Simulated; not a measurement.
C₅H₈, SMILES `C1C[C@H]2C[C@@H]12`, 13 atoms. The species carries charge 0 and has multiplicity 1. All runs use 4 threads of an Arm Neoverse V1 on a shared host. Correlated methods freeze the cores.

Q: How many basis functions does each run have, and how long does it take? direct RPA on PBE orbitals/def2-TZVPP energy; RHF-MP2/def2-QZVPP energy; RHF-CCSD(T)/def2-SVP energy; RKS ωB97X-V/def2-TZVPP energy; RKS B3LYP-D4/def2-TZVPP energy and forces; RKS PBE0-D4/def2-SVP energy; RKS ωB97M-V/def2-SVP energy; RKS ωB97M-V/def2-TZVPP energy and forces; RKS PBE0-D4/def2-TZVPP energy; RKS PBE0-D4/def2-TZVP relaxation (5 steps); RKS PBE0-D4/def2-TZVP frequencies; RKS PBE0-D4/def2-QZVPP energy. (Best estimate.)

A: The calculation gave: Other jobs shared the machine, so times are rough.

```
                                level                   job  functions  wall time  peak host memory (GiB)
                 RKS PBE0-D4/def2-SVP                energy        110        1 s                    0.22
                 RHF-CCSD(T)/def2-SVP                energy        110      2.6 s                    0.47
                 RKS ωB97M-V/def2-SVP                energy        110      3.9 s                    0.31
               RKS PBE0-D4/def2-TZVPP                energy        267      4.5 s                    0.74
              RKS B3LYP-D4/def2-TZVPP     energy and forces        267        5 s                    0.76
direct RPA on PBE orbitals/def2-TZVPP                energy        267        6 s                    0.75
               RKS ωB97X-V/def2-TZVPP                energy        267      9.5 s                    0.94
               RKS PBE0-D4/def2-QZVPP                energy        525       11 s                     1.8
               RKS ωB97M-V/def2-TZVPP     energy and forces        267       12 s                    0.96
                RKS PBE0-D4/def2-TZVP  relaxation (5 steps)        203       18 s                    0.49
                   RHF-MP2/def2-QZVPP                energy        525       39 s                     4.2
                RKS PBE0-D4/def2-TZVP           frequencies        203       95 s                    0.49
```

B3LYP here is the variant with VWN-RPA as its local correlation; programs differ in this.
